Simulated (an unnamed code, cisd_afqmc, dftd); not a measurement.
Reaction: C2H2 (acetylene, SMILES C#C) → C2H2+ (parent SMILES C#C, doublet) + e-
Each species at its own B3LYP-D3(BJ)/def2-TZVP minimum (unnamed code).

Wanted: adiabatic ionisation energy (0 K, harmonic B3LYP-D3(BJ) zero-point energies), in eV. Open shells are spin-unrestricted; no spin-orbit coupling. Correlated methods leave the cores frozen. Rows without X2C or -DK are non-relativistic. AFQMC/CISD: phaseless, guided by CISD from CCSD amplitudes; bars are statistical, one sigma. Outlying blocks are dropped, and bars are widened where a walk drifts. Over all cases where full CI ran beside it in this data, AFQMC minus full CI had a median of +0.1 mEh and passed +0.4 mEh in a tenth of the cases. CBS(X,Y): correlation extrapolated as X^-3, Hartree-Fock from the larger set (Q,5: extrapolated as (X+1)exp(-9√X)). A bracket is a step between two methods taken in the basis named. The functionals are non-relativistic, so their misses hold any scalar relativity. '+ core + X2C': CCSD(T) terms for core correlation (cc-pwCVTZ) and scalar relativity (cc-pVTZ-DK).

Measured: 11.40 eV (CCCBDB table in ASE).

| level | program | adiabatic ionisation energy (eV) | error against that value |
|---|---|---|---|
| HF/cc-pVDZ | unnamed code | 9.72 | -1.68 |
| HF/cc-pV5Z | unnamed code | 9.77 | -1.63 |
| HF/CBS(cc-pVQZ,cc-pV5Z) | unnamed code | 9.77 | -1.63 |
| CAM-B3LYP-D3(BJ)/def2-TZVPD | unnamed code + dftd3 | 11.24 | -0.16 |
| MP2/cc-pVQZ | unnamed code | 11.52 | 0.12 |
| CCSD/CBS(cc-pVTZ,cc-pVQZ) | unnamed code | 11.24 | -0.16 |
| CCSD(T)/cc-pVDZ | unnamed code | 10.96 | -0.44 |
| CCSDT(Q)/cc-pVTZ | unnamed code | 11.25 | -0.15 |
| AFQMC/CISD/cc-pVDZ | cisd_afqmc | 10.96 ± 0.02 | -0.44 |
| AFQMC/CISD/cc-pVTZ | cisd_afqmc | 11.28 ± 0.02 | -0.12 |
| CCSD(T)/CBS(cc-pVQZ,cc-pV5Z) + [AFQMC/CISD - CCSD(T)]/cc-pVDZ + core + X2C | unnamed code + cisd_afqmc | 11.41 ± 0.02 | 0.01 |
| CCSD(T)/CBS(cc-pVQZ,cc-pV5Z) + [CCSDT(Q) - CCSD(T)]/cc-pVTZ + [CCSDTQ - CCSDT(Q)]/cc-pVDZ + core + X2C | unnamed code | 11.40 | 0.00 |
